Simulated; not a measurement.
Run this with the program through its Python package and show what comes out.

`dimer.py`
```python
'''Interaction energy of two CH5N molecules, with the counterpoise correction.'''

from dataclasses import dataclass

import dft as az


@dataclass(frozen=True)
class RunConfig:
    basis: str = 'def2-SVP'
    xc: str = 'B3LYP'


opts = RunConfig()

FIRST = [
    ('C', (-0.4779, -0.1386, -0.2854)),
    ('N', (0.7967, 0.3901, 0.1683)),
    ('H', (-0.9762, -0.8034, 0.4348)),
    ('H', (-0.3141, -0.693, -1.2086)),
    ('H', (-1.1434, 0.6968, -0.4989)),
    ('H', (1.4421, -0.3686, 0.3632)),
    ('H', (0.6728, 0.9167, 1.0265)),
]
SECOND = [
    ('C', (-2.1123, -2.0175, 3.2063)),
    ('N', (-3.0778, -1.8051, 2.1419)),
    ('H', (-1.465, -1.1529, 3.4117)),
    ('H', (-1.481, -2.8635, 2.9375)),
    ('H', (-2.652, -2.267, 4.119)),
    ('H', (-2.6005, -1.5825, 1.2744)),
    ('H', (-3.6839, -1.0238, 2.3687)),
]

def energy(atoms, ghosts=()):
    molecule = az.Crystal.molecule()
    for symbol, xyz in atoms:
        molecule = molecule.atom(symbol, xyz)
    calc = (
        molecule.calculation()
        .basis(gaussian=opts.basis)
        .functional(opts.xc)
    )
    deck = calc.input()
    if ghosts:
        deck = deck.set(az.key.basis.gaussian.ghost_atoms, [{'symbol': s, 'position_ang': list(xyz)} for s, xyz in ghosts])
    return az.Session.from_dict(deck).plan().execute().report['free_energy_ev']


def main() -> None:
    # ghost atoms carry the functions of the partner
    both = energy(FIRST + SECOND)
    alone = energy(FIRST) + energy(SECOND)
    ghosted = energy(FIRST, SECOND) + energy(SECOND, FIRST)
    print(f'dimer {both:.6f} eV')
    print(f'interaction, uncorrected   {(both - alone):8.3f} eV')
    print(f'interaction, counterpoise  {(both - ghosted):8.3f} eV')
    print(f'basis-set superposition    {(alone - ghosted):8.3f} eV')


if __name__ == '__main__':
    main()
```

Output of `python dimer.py`:
```text
dimer -5212.853795 eV
interaction, uncorrected     -0.013 eV
interaction, counterpoise     0.027 eV
basis-set superposition       0.040 eV
```

Uncorrected it is -0.013 eV, with the counterpoise correction 0.027 eV; the difference, 0.04 eV, is the superposition error. The sign changes with the correction, so this basis doesn't settle it.

Reading the output:
- Total energies depend on the basis set; only differences at equal settings carry meaning.
- The dimer is a generated trial pose of unrelaxed monomers, not a minimum, so the figure is no binding energy, and the basis set is small.
- b3lyp holds the VWN-RPA fit, as in Gaussian; the form of ORCA and Turbomole is b3lyp5.
- This level lacks the dispersion part of the attraction (electrostatics and induction are there), which can decide the sign where the interaction is weak.
- Hardware and time: 7.1 s on 1 thread of Arm Neoverse V2, on a shared host, peak memory 0.23 GiB.
